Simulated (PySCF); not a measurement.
PySCF input (PW6B95/def2-TZVPD):

```python
from pyscf import gto, scf, dft

mol = gto.M(
    atom='''
    P    -0.00000000   -0.00000000   -0.99121818
    P     0.00000000    0.00000000    0.99121818
    ''',
    basis='def2-tzvpd',
    charge=-1,
    spin=1,
    symmetry='D2h',
    verbose=4,
)

mf = dft.UKS(mol, xc='pw6b95').density_fit(auxbasis='def2-universal-jkfit')
mf.grids.level = 3
mf.conv_tol = 1e-9
mf.max_cycle = 100
mf.max_memory = 1500
mf.kernel()
if not mf.converged:
    mf = mf.newton()
    mf.kernel(mf.make_rdm1())
mf.analyze()
```

End of the output:

```
Extra cycle  E= -683.311054624523  delta_E= -3.3e-12  |g|= 1.99e-06  |ddm|= 7e-06
converged SCF energy = -683.311054624523  <S^2> = 0.75474966  2S+1 = 2.004744
**** SCF Summaries ****
Total Energy =                        -683.311054624522740
Nuclear Repulsion Energy =              60.059871206660077
One-electron Energy =                -1071.255088157104638
Two-electron Energy =                  327.884162325921750
Two-electron Coulomb Energy =          375.133185466891462
DFT Exchange-Correlation Energy =      -47.249023140969726
HOMO-LUMO gap [eV] =                     1.890130783482465
Wave-function symmetry = B2g
alpha occupancy for each irrep:     Ag  B1g  B2g  B3g   Au  B1u  B2u  B3u
                                     5    0    2    1    0    4    2    2
beta  occupancy for each irrep:     Ag  B1g  B2g  B3g   Au  B1u  B2u  B3u
                                     5    0    1    1    0    4    2    2
**** MO energy ****
alpha MO #1 (B1u #1), energy= -77.1797323992488 occ= 1
alpha MO #2 (Ag #1), energy= -77.1797109048337 occ= 1
alpha MO #3 (Ag #2), energy= -6.41082240830728 occ= 1
alpha MO #4 (B1u #2), energy= -6.41057569017226 occ= 1
alpha MO #5 (B2u #1), energy= -4.54693089771153 occ= 1
alpha MO #6 (B3g #1), energy= -4.54683491814555 occ= 1
alpha MO #7 (B3u #1), energy= -4.5456071502336 occ= 1
alpha MO #8 (B2g #1), energy= -4.5455222041576 occ= 1
alpha MO #9 (Ag #3), energy= -4.54356683710147 occ= 1
alpha MO #10 (B1u #3), energy= -4.54235307372453 occ= 1
alpha MO #11 (Ag #4), energy= -0.444562294048399 occ= 1
alpha MO #12 (B1u #4), energy= -0.259362954354673 occ= 1
alpha MO #13 (Ag #5), energy= -0.0772084028362787 occ= 1
alpha MO #14 (B3u #2), energy= -0.0721255619810472 occ= 1
alpha MO #15 (B2u #2), energy= -0.0617557152055292 occ= 1
alpha MO #16 (B2g #2), energy= 0.0489180885057943 occ= 1
alpha MO #17 (B3g #2), energy= 0.118379114198982 occ= 0
alpha MO #18 (B1u #5), energy= 0.178982892763432 occ= 0
alpha MO #19 (Ag #6), energy= 0.205982479394249 occ= 0
alpha MO #20 (Ag #7), energy= 0.27203467895255 occ= 0
alpha MO #21 (B1g #1), energy= 0.276718476215867 occ= 0
alpha MO #22 (Ag #8), energy= 0.2770918809967 occ= 0
alpha MO #23 (B1u #6), energy= 0.296373568905441 occ= 0
alpha MO #24 (B3u #3), energy= 0.311110725413539 occ= 0
alpha MO #25 (B2u #3), energy= 0.313785348923603 occ= 0
alpha MO #26 (B2g #3), energy= 0.318201271218722 occ= 0
alpha MO #27 (B3g #3), energy= 0.32177948189767 occ= 0
alpha MO #28 (Au #1), energy= 0.354787944158249 occ= 0
alpha MO #29 (B1u #7), energy= 0.354904946114642 occ= 0
alpha MO #30 (B1u #8), energy= 0.382940801045104 occ= 0
alpha MO #31 (B2u #4), energy= 0.435703745364884 occ= 0
alpha MO #32 (B3u #4), energy= 0.4395235407895 occ= 0
alpha MO #33 (Ag #9), energy= 0.525751493146782 occ= 0
alpha MO #34 (B3u #5), energy= 0.570451799293133 occ= 0
alpha MO #35 (B2u #5), energy= 0.571692250825158 occ= 0
alpha MO #36 (B1u #9), energy= 0.579089652369538 occ= 0
alpha MO #37 (B1g #2), energy= 0.591548110713686 occ= 0
alpha MO #38 (Ag #10), energy= 0.591564810648206 occ= 0
alpha MO #39 (B3g #4), energy= 0.636761442206263 occ= 0
alpha MO #40 (B2g #4), energy= 0.637219227462952 occ= 0
alpha MO #41 (Ag #11), energy= 0.674913856865427 occ= 0
alpha MO #42 (Au #2), energy= 0.680713422616119 occ= 0
alpha MO #43 (B1u #10), energy= 0.680759748862403 occ= 0
alpha MO #44 (B3g #5), energy= 0.791776891443337 occ= 0
alpha MO #45 (B2g #5), energy= 0.79205145716958 occ= 0
alpha MO #46 (Ag #12), energy= 0.809958352697883 occ= 0
alpha MO #47 (B1u #11), energy= 0.922104156991251 occ= 0
alpha MO #48 (B1u #12), energy= 1.09916059758134 occ= 0
alpha MO #49 (Ag #13), energy= 1.41329165837154 occ= 0
alpha MO #50 (B1g #3), energy= 1.41337012174115 occ= 0
alpha MO #51 (Ag #14), energy= 1.43327293255588 occ= 0
alpha MO #52 (B2u #6), energy= 1.4705043240842 occ= 0
alpha MO #53 (B3u #6), energy= 1.47437628510811 occ= 0
alpha MO #54 (B2u #7), energy= 1.50781749347036 occ= 0
alpha MO #55 (B3u #7), energy= 1.50790345768749 occ= 0
alpha MO #56 (B1g #4), energy= 1.56738198316062 occ= 0
alpha MO #57 (Ag #15), energy= 1.56763393804037 occ= 0
alpha MO #58 (B3g #6), energy= 1.57554150914099 occ= 0
alpha MO #59 (B2g #6), energy= 1.57778275595638 occ= 0
alpha MO #60 (Au #3), energy= 1.59944545642686 occ= 0
alpha MO #61 (B1u #13), energy= 1.59965218375337 occ= 0
alpha MO #62 (B3g #7), energy= 1.61227391603942 occ= 0
alpha MO #63 (B2g #7), energy= 1.61236705116178 occ= 0
alpha MO #64 (B1u #14), energy= 1.64336512290789 occ= 0
alpha MO #65 (B2u #8), energy= 1.67920027434013 occ= 0
alpha MO #66 (B3u #8), energy= 1.68035646580778 occ= 0
alpha MO #67 (B2u #9), energy= 1.73540263845417 occ= 0
alpha MO #68 (B3u #9), energy= 1.74032865118232 occ= 0
alpha MO #69 (Ag #16), energy= 1.74196902157729 occ= 0
alpha MO #70 (B3g #8), energy= 1.8446827688598 occ= 0
alpha MO #71 (B2g #8), energy= 1.84720056489588 occ= 0
alpha MO #72 (B1u #15), energy= 1.85946106780969 occ= 0
alpha MO #73 (Au #4), energy= 1.85948464222902 occ= 0
alpha MO #74 (B1u #16), energy= 1.92445479688617 occ= 0
alpha MO #75 (B3g #9), energy= 2.35291356583001 occ= 0
alpha MO #76 (B2g #9), energy= 2.35715571625836 occ= 0
alpha MO #77 (Ag #17), energy= 2.49134185460452 occ= 0
alpha MO #78 (B1u #17), energy= 2.51011552787748 occ= 0
alpha MO #79 (B2u #10), energy= 7.43630649178907 occ= 0
alpha MO #80 (B3u #10), energy= 7.43831169886954 occ= 0
alpha MO #81 (B3g #10), energy= 7.60804548484913 occ= 0
alpha MO #82 (B2g #10), energy= 7.60992737243947 occ= 0
alpha MO #83 (Ag #18), energy= 7.71272773977197 occ= 0
alpha MO #84 (B1u #18), energy= 7.83701549219014 occ= 0
alpha MO #85 (Ag #19), energy= 13.4887055462155 occ= 0
alpha MO #86 (B1u #19), energy= 14.4862332980979 occ= 0
beta  MO #1 (B1u #1), energy= -77.1774859707769 occ= 1
beta  MO #2 (Ag #1), energy= -77.177464810573 occ= 1
beta  MO #3 (Ag #2), energy= -6.40883724489302 occ= 1
beta  MO #4 (B1u #2), energy= -6.40857811029336 occ= 1
beta  MO #5 (B2u #1), energy= -4.54570147845174 occ= 1
beta  MO #6 (B3g #1), energy= -4.54560457741412 occ= 1
beta  MO #7 (Ag #3), energy= -4.54238861281797 occ= 1
beta  MO #8 (B1u #3), energy= -4.54116913708029 occ= 1
beta  MO #9 (B3u #1), energy= -4.53806301876092 occ= 1
beta  MO #10 (B2g #1), energy= -4.53796569936984 occ= 1
beta  MO #11 (Ag #4), energy= -0.433240122293181 occ= 1
beta  MO #12 (B1u #4), energy= -0.235577262730258 occ= 1
beta  MO #13 (Ag #5), energy= -0.0667949101888041 occ= 1
beta  MO #14 (B2u #2), energy= -0.0568798708221703 occ= 1
beta  MO #15 (B3u #2), energy= -0.0387388308807886 occ= 1
beta  MO #16 (B3g #2), energy= 0.125332839887175 occ= 0
[...]
```
